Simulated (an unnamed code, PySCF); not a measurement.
Molecule: C3H6O, charge 0, multiplicity 1. 
Geometry from a B3LYP-D3(BJ)/def2-TZVP (unnamed code) optimisation:
SMILES: C=CCO
```xyz
10

C      1.6892    -0.3896    -0.5271
C      0.7546     0.1540     0.2425
C     -0.6261     0.4924    -0.2244
O     -1.6295    -0.1713     0.5449
H      1.5002    -0.6114    -1.5719
H      2.6760    -0.6245    -0.1493
H      0.9599     0.3622     1.2888
H     -0.7297     0.2642    -1.2921
H     -0.8254     1.5579    -0.0904
H     -1.4513    -1.1180     0.5094
```


Quantity: enthalpy of formation at 298 K (from the atomisation energy, B3LYP-D3(BJ)/def2-TZVP harmonic zero-point and thermal terms from PySCF, and the atoms' enthalpies of formation in the G2/97 table; no spin-orbit terms, and no core term in the frozen-core levels), in eV. Correlated levels leave the core frozen unless marked. Open shells are spin-unrestricted. No spin-orbit coupling. Non-relativistic. The coupled-cluster limit lacks core correlation, which all-electron functionals hold. Basis-set limits of correlation are two-point, X^-3; Hartree-Fock from the larger set. The bracket is a focal-point correction in the basis named.

```
level                                                                 program  enthalpy of formation at 298 K (eV)
-------------------------------------------------------------  --------------  -----------------------------------
r2SCAN-D4/def2-TZVPD                                          unnamed + dftd4                                -1.26
B3LYP-D3(BJ)/def2-TZVPD                                       unnamed + dftd3                                -1.28
PBE0/def2-SVP                                                         unnamed                                -1.58
PBE0-D3(BJ)/def2-TZVPD                                        unnamed + dftd3                                -1.42
TPSSh-D3(BJ)/def2-TZVPD                                         PySCF + dftd3                                -1.28
r2SCANh-D4/def2-TZVPD                                         unnamed + dftd4                                -1.00
r2SCANh/def2-TZVPD                                                    unnamed                                -0.96
LC-wPBE-D4/def2-TZVPD                                         unnamed + dftd4                                -1.26
B2PLYP-D3(BJ)/def2-TZVPD                                      unnamed + dftd3                                -0.87
PBE-QIDH/def2-TZVPD                                                   unnamed                                -0.87
MP2/aug-cc-pVTZ                                                       unnamed                                -1.09
CCSD/STO-3G                                                           unnamed                                -0.25
CCSD/cc-pVTZ                                                          unnamed                                 0.38
RI-MP2/CBS(aug-cc-pVTZ,aug-cc-pVQZ)+[CCSD(T)-MP2]/aug-cc-pVDZ         unnamed                                -1.23
RI-MP2/CBS(aug-cc-pVTZ,aug-cc-pVQZ)+[CCSD(T)-MP2]/aug-cc-pVTZ         unnamed                                -1.28
```
